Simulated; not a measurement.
One elementary step

Start structure (C$_{4}$H$_{5}$, doublet), relaxed at PBE0-D4/def2-TZVP:

C1  (0.799, 0.462, -1.605)
C2  (1.653, 0.017, -2.315)
C3  (-1.310, 0.533, 1.240)
C4  (-0.684, -0.563, 1.557)
H5  (0.038, 0.852, -0.965)
H6  (2.412, -0.377, -2.950)
H7  (-2.088, 1.170, 1.633)
H8  (0.097, -0.988, 0.930)
H9  (-0.917, -1.107, 2.475)
(Å)

The step: C₂H₃ ([CH][CH2]) + C₂H₂ (C#C) → C₄H₅ ([CH][CH][CH][CH2]); bonds formed: C1–C3. Basis: def2-TZVPP and def2-QZVPP; cores frozen in the correlated methods; orbitals are unrestricted. Extrapolation: Hartree–Fock as exp(−7.88 √X), correlation as X^−2.97. Energies below are by CCSD(T) at an estimated basis limit (MP2 extrapolated from triple and quadruple zeta, plus CCSD(T) − MP2 in triple zeta).

Q: What are the electronic barrier and the energy of the step, from the start structure to the end structure? (An estimate is asked for; the value comes from the calculation.)

A: By the calculation: Barrier 0.297 eV; step energy -1.610 eV (downhill); reverse barrier, their difference, 1.907 eV. Barrier and step energy count from the start structure, the reverse barrier from the end structure.

The saddle point: One imaginary mode of 351i cm⁻¹.
```tsv
pair	start (Å)	saddle (Å)	end (Å)
C1–C3	3.54	2.37	1.47
```

Zero-point energy (harmonic, PBE0-D4): ZPE is 1.757 eV at the start and 1.767 eV at the saddle, so the barrier goes from 0.297 to 0.307 eV.

T1 diagnostic: at most 0.049. ⟨S²⟩ of the unrestricted Hartree–Fock references: 0.93 to 1.22 (a pure state has 0.75). The T1 diagnostic is large here, which may signal multireference character or strong orbital relaxation, so CCSD(T) is less sure. The unrestricted reference is spin-contaminated, which hurts MP2 most.

Labels in which every atom is bracketed show which atoms are joined, not bond orders.

For scale, one of the runs: CCSD(T)/def2-TZVPP, 194 basis functions, launched by `dft run in.yaml --threads 4 --pin off --events-out ev --progress --plain --max-ram 9574MiB`. The run took 110 s on 4 CPU threads of an Arm Neoverse V2 (shared host), with 6 GiB of host memory at its peak.
